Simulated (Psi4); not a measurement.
# SiH3Cl (chlorosilane) at HF/STO-3G

Aim: the energy change on altering one bond length of SiH3Cl (chlorosilane) at HF/STO-3G, from 2 runs. 

The calculation is run with Psi4 1.11.

### 1 The structure to begin with

SiH3Cl: 5 atoms, total charge 0, spin state singlet. SMILES: `[SiH3]Cl`. Geometry: relaxed at PBE0-D4/def2-TZVP.

Bond lengths: Si1–Cl2 2.054 Å, Si1–H3 1.481 Å, Si1–H4 1.481 Å, Si1–H5 1.481 Å. Angles: Cl2–Si1–H3 108.5°, Cl2–Si1–H4 108.5°, Cl2–Si1–H5 108.5°, H3–Si1–H4 110.4°, H3–Si1–H5 110.4°, H4–Si1–H5 110.4°.

### 2 A single-point energy at HF/STO-3G

The input, clh3si.in:

```
memory 1.6 GB

molecule {
  0 1
  Si
  Cl 1 2.053528
  H 1 1.480811 2 108.52006
  H 1 1.480713 3 110.40053 2 118.82183
  H 1 1.480741 4 110.40279 3 -122.35535
  symmetry c1
}

set puream true
set e_convergence 1e-09
set d_convergence 1e-08
set scf_type pk

energy("scf/STO-3G")
print_variables()
```

Run with:

```
$ psi4 clh3si.in clh3si.out -n 1
```

clh3si.out:

```text
Psi4 1.11 release

   => Loading Basis Set <=

    Name: STO-3G
    Role: ORBITAL
    Keyword: BASIS

         ---------------------------------------------------------
                                   SCF
                              RHF Reference
                        1 Threads,   1525 MiB Core
         ---------------------------------------------------------

  ==> Geometry <==

    Molecular point group: c1
    Full point group: C1

    Geometry (in Angstrom), charge = 0, multiplicity = 1:

       Center              X                  Y                   Z               Mass
    ------------   -----------------  -----------------  -----------------  -----------------
         SI           0.000000030631    -0.000002902319    -1.066969529724    27.976926534650
         CL           0.000000030631    -0.000002902319     0.986558470276    34.968852682000
         H            0.000000030631     1.404120604809    -1.537329386059     1.007825032230
         H           -1.215919351394    -0.701939110170    -1.537433773733     1.007825032230
         H            1.215917407621    -0.702000224364    -1.537435895425     1.007825032230

  Running in c1 symmetry.

  Rotational constants: A =      2.82833  B =      0.22178  C =      0.22178 [cm^-1]
  Rotational constants: A =  84791.29882  B =   6648.76071  C =   6648.74146 [MHz]
  Nuclear repulsion =   86.337215321906783

  Charge       = 0
  Multiplicity = 1
  Electrons    = 34
  Nalpha       = 17
  Nbeta        = 17

  ==> Algorithm <==

  SCF Algorithm Type is PK.
  DIIS enabled.
  MOM disabled.
  Fractional occupation disabled.
  Guess Type is SAD.
  Energy threshold   = 1.00e-09
  Density threshold  = 1.00e-08
  Integral threshold = 1.00e-12

  ==> Primary Basis <==

  Basis Set: STO-3G
    Blend: STO-3G
    Number of shells: 13
    Number of basis functions: 21
    Number of Cartesian functions: 21
    Spherical Harmonics?: true
    Max angular momentum: 1

  ==> Integral Setup <==

  Using in-core PK algorithm.
   Calculation information:
      Number of atoms:                   5
      Number of AO shells:              13
      Number of primitives:             39
      Number of atomic orbitals:        21
      Number of basis functions:        21

      Integral cutoff                 1.00e-12
      Number of threads:                 1

  Performing in-core PK
  Using 53592 doubles for integral storage.
  We computed 3774 shell quartets total.
  Whereas there are 4186 unique shell quartets.

  ==> DiskJK: Disk-Based J/K Matrices <==

    J tasked:                  Yes
    K tasked:                  Yes
    wK tasked:                  No
    Memory [MiB]:             1144
    Schwarz Cutoff:          1E-12

  Minimum eigenvalue in the overlap matrix is 2.9795609622E-01.
  Reciprocal condition number of the overlap matrix is 1.5584994940E-01.
    Using symmetric orthogonalization.

  ==> Pre-Iterations <==

  SCF Guess: Superposition of Atomic Densities via on-the-fly atomic UHF (no occupation information).

   -------------------------
    Irrep   Nso     Nmo
   -------------------------
     A         21      21
   -------------------------
    Total      21      21
   -------------------------

  ==> Iterations <==

                        Total Energy        Delta E     RMS |[F,P]|

   @RHF iter SAD:  -740.55211060690397   -7.40552e+02   0.00000e+00
   @RHF iter   1:  -741.94471727009818   -1.39261e+00   7.72737e-03 ADIIS/DIIS
   @RHF iter   2:  -741.97167189907134   -2.69546e-02   1.13944e-03 ADIIS/DIIS
   @RHF iter   3:  -741.97213845176395   -4.66553e-04   2.49135e-04 ADIIS/DIIS
   @RHF iter   4:  -741.97218052141841   -4.20697e-05   3.28772e-05 DIIS
   @RHF iter   5:  -741.97218125467066   -7.33252e-07   2.29105e-06 DIIS
   @RHF iter   6:  -741.97218125775771   -3.08705e-09   2.41164e-07 DIIS
   @RHF iter   7:  -741.97218125778829   -3.05818e-11   1.94236e-08 DIIS
   @RHF iter   8:  -741.97218125778863   -3.41061e-13   1.54256e-09 DIIS
  Energy and wave function converged.

  ==> Post-Iterations <==

    Orbital Energies [Eh]
    ---------------------

    Doubly Occupied:

       1A   -103.630922     2A    -68.061644     3A    -10.324125
       4A     -7.767849     5A     -7.762513     6A     -7.762513
       7A     -6.038028     8A     -4.064189     9A     -4.062550
      10A     -4.062549    11A     -1.002681    12A     -0.699216
      13A     -0.481483    14A     -0.481468    15A     -0.438254
      16A     -0.372991    17A     -0.372986

    Virtual:

      18A      0.352133    19A      0.478356    20A      0.517802
      21A      0.517838

    Final Occupation by Irrep:
              A
    DOCC [    17 ]
    NA   [    17 ]
    NB   [    17 ]

  @RHF Final Energy:  -741.97218125778863

   => Energetics <=

    Nuclear Repulsion Energy =             86.3372153219067826
    One-Electron Energy =               -1201.8468701383083044
    Two-Electron Energy =                 373.5374735586129304
    Total Energy =                       -741.9721812577886340

Computation Completed

Properties will be evaluated at   0.000000,   0.000000,   0.000000 [a0]

Properties computed using the SCF density matrix

 Multipole Moments:

 ------------------------------------------------------------------------------------
     Multipole            Electronic (a.u.)      Nuclear  (a.u.)        Total (a.u.)
 ------------------------------------------------------------------------------------

 L = 1.  Multiply by 2.5417464519 to convert [e a0] to [Debye]
 Dipole X            :          0.0000113           -0.0000018            0.0000095
 Dipole Y            :         -0.0002436            0.0001725           -0.0000711
 Dipole Z            :          4.1323172           -5.2501854           -1.1178682
 Magnitude           :                                                    1.1178682

 ------------------------------------------------------------------------------------

	total time  =          1 seconds =       0.02 minutes

  Variable Map:
  ----------------------------------------------------------------------------
  "CURRENT ENERGY"           =>    -741.972181257789
  "CURRENT REFERENCE ENERGY" =>    -741.972181257789
  "DD SOLVATION ENERGY"      =>       0.000000000000
  "HF KINETIC ENERGY"        =>     729.844607304282
  "HF POTENTIAL ENERGY"      =>   -1471.816788562071
  "HF TOTAL ENERGY"          =>    -741.972181257789
  "HF VIRIAL RATIO"          =>       2.016616652137
  "NUCLEAR REPULSION ENERGY" =>      86.337215321907
  "ONE-ELECTRON ENERGY"      =>   -1201.846870138308
  "PCM POLARIZATION ENERGY"  =>       0.000000000000
  "PE ENERGY"                =>       0.000000000000
  "SCF ITERATION ENERGY"     =>    -741.972181257789
  "SCF ITERATIONS"           =>       8.000000000000
  "SCF TOTAL ENERGY"         =>    -741.972181257789
  "TWO-ELECTRON ENERGY"      =>     373.537473558613

  Array Variable Map:
  ----------------------------------------------------------------------------
  "CURRENT DIPOLE"           =>       0.000009516768 ... -1.117868235005 1 by 3
  "SCF DIPOLE"               =>       0.000009516768 ... -1.117868235005 1 by 3
  "SCF TOTAL ENERGIES"       =>    -740.552110606904 ... -741.972181257789 1 by 9

    Psi4 run time: 0:00:01.00
```

It took 3.3 s on 1 thread of Intel Xeon Platinum 8259CL at 2.50GHz (Skylake/Cascade Lake), shared host; peak memory 0.18 GiB.

### 3 The distorted shape: energy and gradient at HF/STO-3G

The input, job.json:

```json
{
  "schema_name": "qcschema_input",
  "schema_version": 1,
  "molecule": {
    "schema_name": "qcschema_molecule",
    "schema_version": 2,
    "symbols": ["Si", "Cl", "H", "H", "H"],
    "geometry": [-0.0329606, -3.31369145, 0.10895783, 3.65257226, -4.31921472, 0.79077101, -1.61825185, -4.27159362, 2.20655383, -0.83174784, -4.45565295, -2.31745052, -0.36055974, 2.82589645, -0.19785433],
    "molecular_charge": 0,
    "molecular_multiplicity": 1,
    "fix_symmetry": "c1",
    "fix_com": true,
    "fix_orientation": true
  },
  "driver": "gradient",
  "model": {
    "method": "scf",
    "basis": "STO-3G"
  },
  "keywords": {
    "puream": true,
    "e_convergence": 1e-09,
    "d_convergence": 1e-08,
    "scf_type": "pk",
    "scf_properties": ["WIBERG_LOWDIN_INDICES", "QUADRUPOLE", "MULLIKEN_CHARGES"]
  }
}
```

Run with:

```
$ psi4 --qcschema job.json -n 1 --memory 1600MB
```

stdout:

```text
Psi4 1.11 release

gradient() will perform analytic gradient computation.

   => Loading Basis Set <=

    Name: STO-3G
    Role: ORBITAL
    Keyword: BASIS

         ---------------------------------------------------------
                                   SCF
                              RHF Reference
                        1 Threads,   1525 MiB Core
         ---------------------------------------------------------

  ==> Geometry <==

    Molecular point group: c1
    Full point group: C1

    Geometry (in Bohr), charge = 0, multiplicity = 1:

       Center              X                  Y                   Z               Mass
    ------------   -----------------  -----------------  -----------------  -----------------
         SI          -0.032960600000    -3.313691450000     0.108957830000    27.976926534650
         CL           3.652572260000    -4.319214720000     0.790771010000    34.968852682000
         H           -1.618251850000    -4.271593620000     2.206553830000     1.007825032230
         H           -0.831747840000    -4.455652950000    -2.317450520000     1.007825032230
         H           -0.360559740000     2.825896450000    -0.197854330000     1.007825032230

  Running in c1 symmetry.

  Rotational constants: A =      0.40438  B =      0.04393  C =      0.04019 [cm^-1]
  Rotational constants: A =  12123.08212  B =   1316.97046  C =   1204.80324 [MHz]
  Nuclear repulsion =   82.380996186488545

  Charge       = 0
  Multiplicity = 1
  Electrons    = 34
  Nalpha       = 17
  Nbeta        = 17

  ==> Algorithm <==

  SCF Algorithm Type is PK.
  DIIS enabled.
  MOM disabled.
  Fractional occupation disabled.
  Guess Type is SAD.
  Energy threshold   = 1.00e-09
  Density threshold  = 1.00e-08
  Integral threshold = 1.00e-12

  ==> Primary Basis <==

  Basis Set: STO-3G
    Blend: STO-3G
    Number of shells: 13
    Number of basis functions: 21
    Number of Cartesian functions: 21
    Spherical Harmonics?: true
    Max angular momentum: 1

  ==> Integral Setup <==

  Using in-core PK algorithm.
   Calculation information:
      Number of atoms:                   5
      Number of AO shells:              13
      Number of primitives:             39
      Number of atomic orbitals:        21
      Number of basis functions:        21

      Integral cutoff                 1.00e-12
      Number of threads:                 1

  Performing in-core PK
  Using 53592 doubles for integral storage.
  We computed 3755 shell quartets total.
  Whereas there are 4186 unique shell quartets.

  ==> DiskJK: Disk-Based J/K Matrices <==

    J tasked:                  Yes
    K tasked:                  Yes
    wK tasked:                  No
    Memory [MiB]:             1144
    Schwarz Cutoff:          1E-12

  Minimum eigenvalue in the overlap matrix is 3.2030501860E-01.
  Reciprocal condition number of the overlap matrix is 1.7446638775E-01.
    Using symmetric orthogonalization.

  ==> Pre-Iterations <==

  SCF Guess: Superposition of Atomic Densities via on-the-fly atomic UHF (no occupation information).

   -------------------------
    Irrep   Nso     Nmo
   -------------------------
     A         21      21
   -------------------------
    Total      21      21
   -------------------------

  ==> Iterations <==

                        Total Energy        Delta E     RMS |[F,P]|

   @RHF iter SAD:  -740.37039247800180   -7.40370e+02   0.00000e+00
   @RHF iter   1:  -741.40877807365507   -1.03839e+00   1.35810e-02 DIIS/ADIIS
   @RHF iter   2:  -741.37260907078155    3.61690e-02   1.40236e-02 DIIS/ADIIS
   @RHF iter   3:  -741.63389802178972   -2.61289e-01   2.22705e-03 DIIS/ADIIS
   @RHF iter   4:  -741.63796408929500   -4.06607e-03   4.00924e-04 DIIS/ADIIS
   @RHF iter   5:  -741.63808931954895   -1.25230e-04   5.10710e-05 DIIS
   @RHF iter   6:  -741.63809165033808   -2.33079e-06   1.37903e-05 DIIS
   @RHF iter   7:  -741.63809182613431   -1.75796e-07   1.12074e-06 DIIS
   @RHF iter   8:  -741.63809182716136   -1.02705e-09   2.78707e-07 DIIS
   @RHF iter   9:  -741.63809182722150   -6.01403e-11   7.06467e-08 DIIS
   @RHF iter  10:  -741.63809182722514   -3.63798e-12   1.35370e-08 DIIS
   @RHF iter  11:  -741.63809182722571   -5.68434e-13   2.30036e-09 DIIS
  Energy and wave function converged.

  ==> Post-Iterations <==

    Orbital Energies [Eh]
    ---------------------

    Doubly Occupied:

       1A   -103.647699     2A    -68.040542     3A    -10.339787
       4A     -7.783397     5A     -7.778357     6A     -7.778106
       7A     -6.025935     8A     -4.050086     9A     -4.048811
      10A     -4.048464    11A     -1.010967    12A     -0.672415
      13A     -0.485485    14A     -0.449101    15A     -0.406674
      16A     -0.382769    17A     -0.180315

    Virtual:

      18A      0.048888    19A      0.356412    20A      0.490439
      21A      0.517890

    Final Occupation by Irrep:
              A
    DOCC [    17 ]
    NA   [    17 ]
    NB   [    17 ]

  @RHF Final Energy:  -741.63809182722571

   => Energetics <=

    Nuclear Repulsion Energy =             82.3809961864885452
    One-Electron Energy =               -1193.7803565790591165
    Two-Electron Energy =                 369.7612685653447784
    Total Energy =                       -741.6380918272257077

Computation Completed

Properties will be evaluated at   0.000000,   0.000000,   0.000000 [a0]

Properties computed using the SCF density matrix

 Multipole Moments:

 ------------------------------------------------------------------------------------
     Multipole            Electronic (a.u.)      Nuclear  (a.u.)        Total (a.u.)
 ------------------------------------------------------------------------------------

 L = 1.  Multiply by 2.5417464519 to convert [e a0] to [Debye]
 Dipole X            :        -59.8012301           58.8217206           -0.9795095
 Dipole Y            :        125.5670567         -125.7196807           -0.1526240
 Dipole Z            :        -14.8239440           14.6597658           -0.1641782
 Magnitude           :                                                    1.0048321

 L = 2.  Multiply by 1.3450342976 to convert [e a0^2] to [Debye ang]
 Quadrupole XX       :       -253.2308587          230.2575864          -22.9732723
 Quadrupole XY       :        261.5944394         -257.0674587            4.5269807
 Quadrupole XZ       :        -48.3730298           47.4797549           -0.8932749
 Quadrupole YY       :       -537.4274733          516.9582289          -20.4692444
 Quadrupole YZ       :         63.6363961          -62.7772651            0.8591311
 Quadrupole ZZ       :        -40.0447154           21.0752278          -18.9694876
 Traceless XX        :         23.6701571          -25.8394280           -2.1692709
 Traceless YY        :       -260.5264575          260.8612145            0.3347571
 Traceless ZZ        :        236.8563004         -235.0217866            1.8345138

 ------------------------------------------------------------------------------------
  Mulliken Charges: (a.u.)
   Center  Symbol    Alpha    Beta     Spin     Total
       1    SI     6.64751  6.64751  0.00000  0.70499
       2    CL     8.68461  8.68461  0.00000 -0.36923
       3     H     0.55849  0.55849  0.00000 -0.11699
       4     H     0.55850  0.55850  0.00000 -0.11699
       5     H     0.55089  0.55089  0.00000 -0.10178

   Total alpha = 17.00000, Total beta = 17.00000, Total charge =  0.00000

  Wiberg Bond Indices using Orthogonal Lowdin Orbitals:

  Irrep: 1 Size: 5 x 5

                 1                   2                   3                   4                   5

    1     0.00000000000000     0.89996935684940     0.92041909500084     0.92042364307512     0.84898732812041
    2     0.89996935684940     0.00000000000000     0.02061051118838     0.02060849912849     0.07540635600156
    3     0.92041909500084     0.02061051118838     0.00000000000000     0.01120059947034     0.03243603474210
    4     0.92042364307512     0.02060849912849     0.01120059947034     0.00000000000000     0.03243371506593
    5     0.84898732812041     0.07540635600156     0.03243603474210     0.03243371506593     0.00000000000000

  Atomic Valences:

 #  #
 Irrep: 1
      1:    3.589799423045764
      2:    1.016594723167829
      3:    0.984666240401662
      4:    0.984666456739885
      5:    0.989263433930004

	total time  =          0 seconds =       0.00 minutes

         ------------------------------------------------------------
                                   SCF GRAD
         ------------------------------------------------------------

  ==> Geometry <==

    Molecular point group: c1
    Full point group: C1

    Geometry (in Bohr), charge = 0, multiplicity = 1:

       Center              X                  Y                   Z               Mass
    ------------   -----------------  -----------------  -----------------  -----------------
         SI          -0.032960600000    -3.313691450000     0.108957830000    27.976926534650
         CL           3.652572260000    -4.319214720000     0.790771010000    34.968852682000
         H           -1.618251850000    -4.271593620000     2.206553830000     1.007825032230
         H           -0.831747840000    -4.455652950000    -2.317450520000     1.007825032230
         H           -0.360559740000     2.825896450000    -0.197854330000     1.007825032230

  Nuclear repulsion =   82.380996186488545

  ==> Basis Set <==

  Basis Set: STO-3G
    Blend: STO-3G
    Number of shells: 13
    Number of basis functions: 21
    Number of Cartesian functions: 21
    Spherical Harmonics?: true
    Max angular momentum: 1

  ==> DirectJKGrad: Integral-Direct SCF Gradients <==

    Gradient:                    1
    J tasked:                  Yes
    K tasked:                  Yes
    wK tasked:                  No
    Integrals threads:           1
    Schwarz Cutoff:          1E-12

  -Total Gradient:
     Atom            X                  Y                   Z
    ------   -----------------  -----------------  -----------------
       1        0.041585135952    -0.044978471429     0.009015857438
       2       -0.014605423223     0.004894777085    -0.002735224727
       3       -0.015288194134    -0.007443484612     0.018141876108
       4       -0.008374531833    -0.009038980177    -0.021543893024
       5       -0.003316986765     0.056566159133    -0.002878615803

	total time  =          0 seconds =       0.00 minutes

    Psi4 run time: 0:00:00.90
```

The result, in JSON:

```text
{
 "driver": "gradient",
 "model": {
  "method": "scf",
  "basis": "STO-3G"
 },
 "success": true,
 "return_result": [0.04158513595213107, -0.04497847142876177, 0.009015857438103025, -0.014605423222585984, 0.004894777085121947, -0.0027352247266618883, -0.015288194134396638, -0.007443484612481746, 0.018141876108290905, -0.008374531832900128, -0.009038980177086861, -0.021543893023636546, -0.003316986764632888, 0.05656615913263569, -0.002878615803209066],
 "properties": {
  "calcinfo_nbasis": 21,
  "calcinfo_nmo": 21,
  "calcinfo_nalpha": 17,
  "calcinfo_nbeta": 17,
  "calcinfo_natom": 5,
  "nuclear_repulsion_energy": 82.38099618648855,
  "return_energy": -741.6380918272257,
  "return_gradient": [0.04158513595213107, -0.04497847142876177, 0.009015857438103025, -0.014605423222585984, 0.004894777085121947, -0.0027352247266618883, -0.015288194134396638, -0.007443484612481746, 0.018141876108290905, -0.008374531832900128, -0.009038980177086861, -0.021543893023636546, -0.003316986764632888, 0.05656615913263569, -0.002878615803209066],
  "scf_one_electron_energy": -1193.7803565790591,
  "scf_two_electron_energy": 369.7612685653448,
  "scf_dipole_moment": [-0.9795095262474192, -0.15262400625540806, -0.16417821664671095],
  "scf_total_energy": -741.6380918272257,
  "scf_total_gradient": [0.04158513595213107, -0.04497847142876177, 0.009015857438103025, -0.014605423222585984, 0.004894777085121947, -0.0027352247266618883, -0.015288194134396638, -0.007443484612481746, 0.018141876108290905, -0.008374531832900128, -0.009038980177086861, -0.021543893023636546, -0.003316986764632888, 0.05656615913263569, -0.002878615803209066],
  "scf_iterations": 11
 }
}
```

Wall time 2.4 s (1 thread of Intel Xeon Platinum 8259CL at 2.50GHz (Skylake/Cascade Lake), shared host); peak memory 0.18 GiB.

### 4 Results

Level: HF/STO-3G.

```
                                                          quantity          value
                                         first shape: total energy  -741.97218 Eh
                                        first shape: dipole moment         2.84 D
                                          first shape: HOMO energy      -10.15 eV
                                          first shape: LUMO energy        9.58 eV
                                        first shape: HOMO–LUMO gap       19.73 eV
                                     distorted shape: total energy  -741.63809 Eh
                                    distorted shape: dipole moment         2.55 D
                                      distorted shape: HOMO energy       -4.91 eV
                                      distorted shape: LUMO energy        1.33 eV
                                    distorted shape: HOMO–LUMO gap        6.24 eV
                         distorted shape: largest force on an atom     3.184 eV/Å
energy change with the Si1–H5 bond stretched from 1.481 to 3.258 Å       9.091 eV
```

One bond (distorted shape) is far stretched, which a spin-restricted single reference describes badly; a broken-symmetry solution may lie lower. With the Si1–H5 bond stretched from 1.481 to 3.258 Å the energy rises by 9.09 eV (877 kJ/mol). The first shape isn't relaxed at this level, so the change isn't measured from a minimum. A restricted reference can't describe the breaking bond well at this length. The minimal basis adds a large error of its own.
